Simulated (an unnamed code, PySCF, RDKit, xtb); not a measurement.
# CHLiSi: from the formula to a structure

Only the formula CHLiSi is given. Aim: find the structure of lowest free energy at 1000 K, then its properties.

The funnel: GFN2-xTB relaxations, single points with a density functional, relaxations at PBE0-D4/def2-TZVP, harmonic vibrations, and a last energy at a higher level. All values are calculated.

6 further runs of the same task are left out: 6 set aside as unsound or not needed.

## 1. Drawing up candidates

All bonding patterns within simple valence rules are listed by program: one Lewis structure each, at most two rings and one unusual centre or charged pair. O–O, O–halogen and N–halogen bonds and N–N–N chains are not drawn. That gives 7 candidates.

```
label             SMILES     spin
 c055      [Li][CH]=[Si]  triplet
 c209  [Li-]1[CH]=[Si+]1  singlet
 c226      [Li][C]#[SiH]  singlet
 c631         [Li][Si]#C  singlet
 c772      [Li][CH]=[Si]  singlet
 c857  [Li-]1[C+]=[SiH]1  singlet
 c984    [Li][SiH-]#[C+]  singlet
```

Candidates are built by distance geometry, with a force field where one applies, in up to four conformers (letters a to d). 6 starts with atoms placed at random are added, to find patterns that the rules miss.

## 2. Search with GFN2-xTB

All 14 starts are relaxed the same way. One of them, c155 (atoms placed at random), in full:

File start.xyz:

```xyz
4
c155
C     -0.171130     1.592490    -0.215140
Li     1.582290     0.635650    -0.056360
Si    -0.108190    -0.575930     0.569250
H      1.061370    -0.518350     1.185990
```

Started as:

```
$ xtb start.xyz --gfn 2 --opt
```

Log (excerpt; [...] marks lines left out):

```text
* xtb version 6.7.1
[...]
          :  # basis functions                  19          :
[...]
          :  # electrons                        10          :
[...]
          :  Hamiltonian                  GFN2-xTB          :
[...]
          :  net charge                          0          :
          :  unpaired electrons                  0          :
[...]
   *** convergence criteria satisfied after 26 iterations ***
[...]
   *** GEOMETRY OPTIMIZATION CONVERGED AFTER 19 ITERATIONS ***
[...]
   *** convergence criteria satisfied after 3 iterations ***
[...]
         ::                     SUMMARY                     ::
         :::::::::::::::::::::::::::::::::::::::::::::::::::::
         :: total energy              -4.479000840558 Eh    ::
         :: gradient norm              0.000458541880 Eh/a0 ::
         :: HOMO-LUMO gap              2.127883435988 eV    ::
         ::.................................................::
         :: SCC energy                -4.544605206117 Eh    ::
         :: -> isotropic ES            0.024217025185 Eh    ::
         :: -> anisotropic ES          0.011070228831 Eh    ::
         :: -> anisotropic XC         -0.021721044687 Eh    ::
         :: -> dispersion             -0.001690262493 Eh    ::
         :: repulsion energy           0.065604365559 Eh    ::
         :: add. restraining           0.000000000000 Eh    ::
         :: total charge               0.000000000000 e     ::
         :::::::::::::::::::::::::::::::::::::::::::::::::::::
[...]
         5        2.0000           -0.2567015              -6.9852 (HOMO)
         6                         -0.1785032              -4.8573 (LUMO)
[...]
     #   Z          covCN         q      C6AA      α(0)
     1   6          1.654    -0.398    44.870    10.871
     2   3          1.090     0.299    39.061    18.959
     3  14          2.128     0.185   193.953    29.694
     4   1          0.917    -0.085     5.070     3.522
[...]
     #   Z sym  total        # sym  WBO       # sym  WBO       # sym  WBO
 ---------------------------------------------------------------------------
     1   6      3.530 --     3      2.630     2      0.804
     2   3      1.202 --     1      0.804     3      0.394
     3  14      3.917 --     1      2.630     4      0.893     2      0.394
     4   1      0.993 --     3      0.893
 ---------------------------------------------------------------------------
[...]
molecular dipole:
                 x           y           z       tot (Debye)
 q only:        0.927       0.301      -0.436
   full:        1.525      -0.439      -0.036       4.034
molecular quadrupole (traceless):
[...]
          | TOTAL ENERGY               -4.479000840558 Eh   |
          | GRADIENT NORM               0.000458541880 Eh/α |
          | HOMO-LUMO GAP               2.127883435988 eV   |
           -------------------------------------------------
[...]
```

## 3. The minima found

14 of the 14 relaxations converged; 10 ended on a minimum already found. 4 distinct structures remain:

| label | start | SMILES after | spin | energy (kcal/mol) | note |
| --- | --- | --- | --- | --- | --- |
| c165 | random and drawn | [Li]1[CH][Si]1 ‡ | singlet | 0.0 |  |
| c631a | drawn | [Li][Si]#C | singlet | 6.7 |  |
| c226a | drawn and random | [Li][C]#[SiH] | singlet | 20.7 |  |
| c055b | drawn | [Li]1[CH][Si]1 ‡ | triplet | 45.6 | bonds changed |

‡ marks the bonded skeleton alone, with all bonds drawn single: no Lewis structure was assigned that passes a check against the bond lengths.

GFN2-xTB has no spin polarisation, so it can't rank spin states and is rough for open shells.

## 4. Second filter: single points

A choice of the minima (the low ones first, few conformers of a pattern, up to a cap) and the lowest that fell apart get a single point at r2SCAN-D4/def2-SVP on the tight-binding geometry, and one at HF/STO-3G for comparison. The lowest singlets are also tried as triplets at the same geometry (label ending in t). The first, c165:

File input.yaml:

```yaml
crystal:
  periodic: [false, false, false]
  atoms:
    - {symbol: C, position_ang: [0.497453, 0.357101, 0.257463]}
    - {symbol: Li, position_ang: [-0.635122, 0.498753, -1.309230]}
    - {symbol: Si, position_ang: [-0.926225, 0.067037, 1.191124]}
    - {symbol: H, position_ang: [1.539604, 0.411030, 0.559622]}
basis:
  gaussian:
    orbitals: def2-SVP
hamiltonian:
  xc: {name: r2SCAN}
  dispersion: d4
scf:
  lower_state_search: "off"
```

Started as:

```
$ dft run input.yaml --threads 1 --pin off --max-ram 2610MiB --events-out events.jsonl --progress --plain --runs-dir runs
```

Log (excerpt; [...] marks lines left out):

```text
Warning: RAYON_NUM_THREADS=1 ignored (pool sized by the plan → 1); use --threads N
Functional definition: r2SCAN
  name "r2SCAN"
[...]
548 factors; their error is unknown
[...]
mean field -9128.11986286 eV, -335.4522176982 hartree, gradient 6.5e-7 eV, S^2 0.000000; 0 other end points of the search recorded, 0 dependent functions left out
reference -9128.11987945 eV, -335.4522183079 hartree; 12, 12 occupied and 34, 34 virtual orbitals, 548 factors
Total energy: -9128.13353611 eV, -335.4527201809 hartree
Checks for a lower state left out: stability, starts, cluster_reference, orbital_swaps, neighbouring_geometries, increment
```

Wall time 1 s (1 thread of Arm Neoverse V2, shared host).

Relative energies in kcal/mol, each column from its lowest structure that stays in one piece:

```csv
label,SMILES,spin,GFN2-xTB,HF/STO-3G,r2SCAN-D4/def2-SVP
c165,[Li]1[CH][Si]1 ‡,singlet,0.0,0.0,0.0
c631a,[Li][Si]#C,singlet,6.7,56.3,19.4
c055b,[Li]1[CH][Si]1 ‡,triplet,45.6,13.9,39.1
c226a,[Li][C]#[SiH],singlet,20.7,68.2,41.7
c631at,[Li][Si]#C,triplet,–,–,57.5
c226at,[Li][C]#[SiH],triplet,–,–,92.1
```

‡ marks the bonded skeleton alone, with all bonds drawn single: no Lewis structure was assigned that passes a check against the bond lengths.

## 5. Relaxing the best candidates

3 candidates are relaxed at PBE0-D4/def2-TZVP (chosen among the lowest in one piece, with other spins of them). The first, c165:

File input.yaml:

```yaml
basis:
  gaussian: {orbitals: def2-TZVP}
crystal:
  periodic: [false, false, false]
  atoms:
    - symbol: C
      position_ang: [0.497453, 0.357101, 0.257463]
    - symbol: Li
      position_ang: [-0.635122, 0.498753, -1.309230]
    - symbol: Si
      position_ang: [-0.926225, 0.067037, 1.191124]
    - symbol: H
      position_ang: [1.539604, 0.411030, 0.559622]
hamiltonian: {xc: {name: PBE0}, dispersion: d4}
scf: {lower_state_search: off}
relax: {f_tol: 0.003}
```

Started as:

```
$ dft run input.yaml --threads 1 --pin off --max-ram 2610MiB --events-out events.jsonl --progress --plain --runs-dir runs
```

Log (excerpt; [...] marks lines left out):

```text
Warning: RAYON_NUM_THREADS=1 ignored (pool sized by the plan → 1); use --threads N
[...]
Functional definition: PBE0
  name "PBE0"
[...]
621 factors; their error is unknown
[...]
mean field -9128.46085997 eV, -335.4647491109 hartree, gradient 2.7e-6 eV, S^2 0.000000; 0 other end points of the search recorded, 0 dependent functions left out
[...]
reference -9128.46089492 eV, -335.4647503951 hartree; 12, 12 occupied and 76, 76 virtual orbitals, 621 factors
relax step   1: F+E_penalty+E_count = -9128.51771432 eV  Δ(F+E_penalty+E_count) = +0.000e0 eV  max|allowed force component| = 2.213e0 eV/Å  Δτ_max = 0.0000 Å  (17 SCF iters, accepted)
[...]
relax step   7: F+E_penalty+E_count = -9128.88903049 eV  Δ(F+E_penalty+E_count) = -5.024e-5 eV  max|allowed force component| = 6.726e-3 eV/Å  Δτ_max = 0.0032 Å  (23 SCF iters, accepted)
[...]
relax step   8: F+E_penalty+E_count = -9128.88904040 eV  Δ(F+E_penalty+E_count) = -9.905e-6 eV  max|allowed force component| = 8.442e-4 eV/Å  Δτ_max = 0.0017 Å  (13 SCF iters, accepted)
Total energy: -9128.88907509 eV, -335.4804857264 hartree
Atom 0 at     0.461412     0.314039     0.500279 Å, force    -0.000841    -0.000171     0.000762 eV/Å
Atom 1 at    -0.486528     0.509168    -1.269956 Å, force    -0.000764     0.000052    -0.000794 eV/Å
Atom 2 at    -1.013008     0.057847     1.189055 Å, force     0.000760     0.000120    -0.000357 eV/Å
Atom 3 at     1.513834     0.452867     0.279601 Å, force     0.000844    -0.000001     0.000390 eV/Å
Dipole moment:    -0.082474     0.192079    -1.230877 e Å
Checks for a lower state left out: stability, starts, cluster_reference, orbital_swaps, neighbouring_geometries, increment
```

Wall time 9.3 s (1 thread of Arm Neoverse V2, shared host).

Energy change by step (eV): 0.0000, -0.1507, -0.2649, -0.3446, -0.3663, -0.3713, -0.3713, -0.3713.

After the run. Bond lengths: C1–Li2 2.018 Å, C1–Si3 1.647 Å, Li2–Si3 2.555 Å, C1–H4 1.084 Å. Angles: C1–Li2–Si3 40.1°, Li2–C1–Si3 87.8°, C1–Si3–Li2 52.1°, Li2–C1–H4 105.4°, Si3–C1–H4 166.8°.

## 6. After refinement

```csv
label,spin,r2SCAN-D4/def2-SVP (kcal/mol),"PBE0-D4/def2-TZVP, relaxed (kcal/mol)",time,note
c165,singlet,0.0,0.0,9.3 s,
c631a,singlet,19.4,0.0,19 s,same minimum as c165
c055b,triplet,39.1,45.7,61 s,
```

c165: Bond lengths: C1–Li2 2.018 Å, C1–Si3 1.647 Å, Li2–Si3 2.555 Å, C1–H4 1.084 Å. Angles: C1–Li2–Si3 40.1°, Li2–C1–Si3 87.8°, C1–Si3–Li2 52.1°, Li2–C1–H4 105.4°, Si3–C1–H4 166.8°.

c631a: Bond lengths: C1–Li2 2.018 Å, C1–Si3 1.647 Å, Li2–Si3 2.555 Å, C1–H4 1.084 Å. Angles: C1–Li2–Si3 40.1°, Li2–C1–Si3 87.8°, C1–Si3–Li2 52.1°, Li2–C1–H4 105.4°, Si3–C1–H4 166.8°.

c055b: Bond lengths: C1–Li2 1.970 Å, C1–Si3 1.797 Å, Li2–Si3 2.497 Å, C1–H4 1.093 Å. Angles: C1–Li2–Si3 45.6°, Li2–C1–Si3 82.9°, C1–Si3–Li2 51.5°, Li2–C1–H4 147.3°, Si3–C1–H4 125.3°.

## 7. Vibrations and thermal terms

The lowest few in one piece go on as finalists. Harmonic vibrations at PBE0-D4/def2-TZVP test each finalist and give the zero-point energy and the thermal terms. The first, c165:

File input.yaml:

```yaml
crystal:
  periodic: [false, false, false]
  atoms:
    - symbol: C
      position_ang: [0.461412, 0.314039, 0.500279]
    - symbol: Li
      position_ang: [-0.486528, 0.509168, -1.269956]
    - symbol: Si
      position_ang: [-1.013008, 0.057847, 1.189055]
    - symbol: H
      position_ang: [1.513834, 0.452867, 0.279601]
basis:
  gaussian:
    orbitals: def2-TZVP
scf:
  lower_state_search: "off"
hamiltonian:
  xc: {name: PBE0}
  dispersion: d4
phonons: {}
```

Started as:

```
$ dft run input.yaml --threads 1 --pin off --max-ram 2610MiB --events-out events.jsonl --progress --plain --runs-dir runs
```

Log (excerpt; [...] marks lines left out):

```text
Warning: RAYON_NUM_THREADS=1 ignored (pool sized by the plan → 1); use --threads N
Functional definition: PBE0
  name "PBE0"
[...]
621 factors; their error is unknown
[...]
mean field -9128.83187346 eV, -335.4783836051 hartree, gradient 4.8e-6 eV, S^2 0.000000; 0 other end points of the search recorded, 0 dependent functions left out
[...]
reference -9128.83190816 eV, -335.4783848805 hartree; 12, 12 occupied and 76, 76 virtual orbitals, 621 factors
[...]
621 factors; their error is unknown
mean field -9128.83166837 eV, -335.4783760682 hartree, gradient 1.0e-6 eV, S^2 0.000000; 0 other end points of the search recorded, 0 dependent functions left out
[...]
reference -9128.83170303 eV, -335.4783773421 hartree; 12, 12 occupied and 76, 76 virtual orbitals, 621 factors
[...]
621 factors; their error is unknown
[...]
621 factors; their error is unknown
mean field -9128.83186148 eV, -335.4783831648 hartree, gradient 3.0e-6 eV, S^2 0.000000; 0 other end points of the search recorded, 0 dependent functions left out
[...]
reference -9128.83189617 eV, -335.4783844399 hartree; 12, 12 occupied and 76, 76 virtual orbitals, 621 factors
Total energy: -9128.88907644 eV, -335.4804857758 hartree
Atom 0 at     0.461412     0.314039     0.500279 Å, force    -0.000832    -0.000171     0.000768 eV/Å
Atom 1 at    -0.486528     0.509168    -1.269956 Å, force    -0.000766     0.000051    -0.000790 eV/Å
Atom 2 at    -1.013008     0.057847     1.189055 Å, force     0.000771     0.000123    -0.000370 eV/Å
Atom 3 at     1.513834     0.452867     0.279601 Å, force     0.000826    -0.000003     0.000391 eV/Å
Dipole moment:    -0.082474     0.192079    -1.230878 e Å
Vibrations: 239.11 533.54 595.54 699.78 1126.71 3224.94 cm⁻¹, zero-point energy 0.397966 eV
Checks for a lower state left out: stability, starts, cluster_reference, orbital_swaps, neighbouring_geometries, increment
```

Wall time 23 s (1 thread of Arm Neoverse V2, shared host).

## 8. Thermal terms of the finalists

At 1000 K and 1 atm, ideal gas, rigid rotor and harmonic oscillator:

```csv
label,SMILES,spin,point group,lowest mode (cm⁻¹),zero-point (kcal/mol),G − E (kcal/mol)
c165,[Li]1[CH][Si]1 ‡,singlet,Cs,239,9.2,-58.3
c055b,[Li]1[CH][Si]1 ‡,triplet,C1,299,8.5,-62.9
```

Chiral structures get −RT ln 2 for their mirror image.

‡ marks the bonded skeleton alone, with all bonds drawn single: no Lewis structure was assigned that passes a check against the bond lengths.

## 9. Last filter: a higher level

Single points at CCSD(T)/def2-TZVPP on the refined geometries decide the order.

c165, CCSD(T)/def2-TZVPP:

File input.yaml:

```yaml
crystal:
  periodic: [false, false, false]
  atoms:
    - {symbol: C, position_ang: [0.461412, 0.314039, 0.500279]}
    - {symbol: Li, position_ang: [-0.486528, 0.509168, -1.269956]}
    - {symbol: Si, position_ang: [-1.013008, 0.057847, 1.189055]}
    - {symbol: H, position_ang: [1.513834, 0.452867, 0.279601]}
basis:
  gaussian:
    orbitals: def2-TZVPP
correlation:
  method: ccsd_t
  frozen_orbitals: {Li: 0, C: 1, Si: 5, H: 0}
```

Started as:

```
$ dft run input.yaml --threads 1 --pin off --max-ram 2610MiB --events-out events.jsonl --progress --plain --runs-dir runs
```

Log (excerpt; [...] marks lines left out):

```text
Warning: RAYON_NUM_THREADS=1 ignored (pool sized by the plan → 1); use --threads N
Functional definition: HF
  name "HF"
[...]
665 factors; integrals over basis functions are off by at most 1.1e-3 eV
[...]
mean field -9109.67764893 eV, -334.7744788370 hartree, gradient 6.4e-6 eV, S^2 0.000000; 0 other end points of the search recorded, 0 dependent functions left out; unrestricted orbitals would lower it
6 core orbitals not correlated: weight in the atoms' cores, before any rotation towards them, 1.000 or more for the frozen orbitals, at most 0.000 for the correlated occupied ones
reference -9109.67764893 eV, -334.7744788370 hartree; 6, 6 occupied and 94, 94 virtual orbitals, 665 factors
second order -8.58203415 eV of doubles, -0.00000000 eV of singles
cycle   1  -8.65462704 eV  change   -7.3e-2 eV  update   9.5e-2
[...]
cycle  12  -9.03288622 eV  change   -5.1e-7 eV  update   3.2e-6
perturbative correction -0.53357930 eV, -0.0196086774 hartree
Total energy: -9119.24411445 eV, -335.1260399602 hartree
```

It took 3.6 s on 1 thread of Arm Neoverse V2, shared host.

## 10. c055b at CCSD(T)/def2-TZVPP

File input.yaml:

```yaml
basis:
  gaussian: {orbitals: def2-TZVPP}
crystal:
  periodic: [false, false, false]
  atoms:
    - symbol: C
      position_ang: [-2.964238, -0.908945, 3.028495]
    - symbol: Li
      position_ang: [-3.107930, 0.837037, 2.128305]
    - symbol: Si
      position_ang: [-1.722214, -1.207693, 1.764915]
    - symbol: H
      position_ang: [-3.460439, -1.681972, 3.621164]
magnetization: {spin_polarized: true, initial_magnetization: 2}
correlation: {method: ccsd_t, frozen_orbitals: {Li: 0, C: 1, Si: 5, H: 0}}
scf: {omitted_lower_state_checks: [cluster_reference]}
```

Started as:

```
$ dft run input.yaml --threads 1 --pin off --max-ram 2610MiB --events-out events.jsonl --progress --plain --runs-dir runs
```

Log (excerpt; [...] marks lines left out):

```text
Warning: RAYON_NUM_THREADS=1 ignored (pool sized by the plan → 1); use --threads N
Functional definition: HF
  name "HF"
[...]
667 factors; integrals over basis functions are off by at most 7.3e-4 eV
[...]
mean field -9108.48545338 eV, -334.7306664586 hartree, gradient 2.4e-6 eV, S^2 2.069355; 10 other end points of the search recorded, 0 dependent functions left out
6 core orbitals not correlated: weight in the atoms' cores, before any rotation towards them, 1.000 or more for the frozen orbitals, at most 0.000 for the correlated occupied ones
reference -9108.48545338 eV, -334.7306664586 hartree; 7, 5 occupied and 93, 95 virtual orbitals, 667 factors
second order -7.15039342 eV of doubles, -0.00000000 eV of singles
cycle   1  -7.71656281 eV  change   -5.7e-1 eV  update   8.4e-2
[...]
cycle  23  -8.09662521 eV  change    9.3e-6 eV  update   1.2e-5
perturbative correction -0.39736280 eV, -0.0146028135 hartree
Total energy: -9116.97944140 eV, -335.0428147607 hartree
Checks for a lower state left out: cluster_reference
```

Wall time 20 s (1 thread of Arm Neoverse V2, shared host); peak memory 0.71 GiB.

For c165 the log finds that unrestricted Hartree-Fock orbitals lie lower, a sign to watch the closed-shell reference there.

## 11. The ranking

Energies in kcal/mol from c165; G adds the thermal terms to the CCSD(T)/def2-TZVPP energy. The columns left of the relaxed level are at the tight-binding geometries.

```
label            SMILES     spin  HF/STO-3G  r2SCAN-D4/def2-SVP  PBE0-D4/def2-TZVP  HF/def2-TZVPP  MP2/def2-TZVPP  CCSD(T)/def2-TZVPP     G  share at equilibrium     T1
 c165  [Li]1[CH][Si]1 ‡  singlet        0.0                 0.0                0.0            0.0             0.0                 0.0   0.0               100.0 %  0.017
c055b  [Li]1[CH][Si]1 ‡  triplet       13.9                39.1               45.7           27.5            60.5                52.2  47.7               < 0.1 %  0.068
```

‡ marks the bonded skeleton alone, with all bonds drawn single: no Lewis structure was assigned that passes a check against the bond lengths.

Lowest found: c165, `[Li]1[CH][Si]1` ‡, a singlet of point group Cs. Bond lengths: C1–Li2 2.018 Å, C1–Si3 1.647 Å, Li2–Si3 2.555 Å, C1–H4 1.084 Å. Angles: C1–Li2–Si3 40.1°, Li2–C1–Si3 87.8°, C1–Si3–Li2 52.1°, Li2–C1–H4 105.4°, Si3–C1–H4 166.8°.

```xyz
4

C     0.4614    0.3140    0.5003
Li   -0.4865    0.5092   -1.2700
Si   -1.0130    0.0578    1.1891
H     1.5138    0.4529    0.2796
```

‡ marks the bonded skeleton alone, with all bonds drawn single: no Lewis structure was assigned that passes a check against the bond lengths.

## 12. Density, orbitals and dipole (PBE0/def2-TZVPD)

File input.yaml:

```yaml
crystal:
  periodic: [false, false, false]
  atoms:
    - {symbol: C, position_ang: [0.461412, 0.314039, 0.500279]}
    - {symbol: Li, position_ang: [-0.486528, 0.509168, -1.269956]}
    - {symbol: Si, position_ang: [-1.013008, 0.057847, 1.189055]}
    - {symbol: H, position_ang: [1.513834, 0.452867, 0.279601]}
basis:
  gaussian: {orbitals: def2-TZVPD}
hamiltonian: {xc: pbe0}
output: {forces: true, orbitals: {seedname: orbitals}}
```

Started as:

```
$ dft run input.yaml --threads 1 --pin off --max-ram 2610MiB --events-out events.jsonl --progress --plain --runs-dir runs
```

Log (excerpt; [...] marks lines left out):

```text
Warning: RAYON_NUM_THREADS=1 ignored (pool sized by the plan → 1); use --threads N
Functional definition: PBE0
  name "PBE0"
[...]
686 factors; their error is unknown
[...]
mean field -9128.85570674 eV, -335.4792594621 hartree, gradient 2.2e-5 eV, S^2 0.000000; 0 other end points of the search recorded, 0 dependent functions left out
[...]
reference -9128.85574759 eV, -335.4792609633 hartree; 12, 12 occupied and 94, 94 virtual orbitals, 686 factors
Total energy: -9128.85574759 eV, -335.4792609633 hartree
Atom 0 at     0.461412     0.314039     0.500279 Å, force    -0.003812    -0.004152     0.023451 eV/Å
Atom 1 at    -0.486528     0.509168    -1.269956 Å, force     0.005213     0.003182    -0.016446 eV/Å
Atom 2 at    -1.013008     0.057847     1.189055 Å, force    -0.005851    -0.002030     0.008887 eV/Å
Atom 3 at     1.513834     0.452867     0.279601 Å, force     0.004451     0.003000    -0.015892 eV/Å
Dipole moment:    -0.085606     0.190043    -1.220242 e Å
```

Run time: 1.7 s. Hardware: 1 thread of Arm Neoverse V2, shared host.

[end of part 1 of 2]
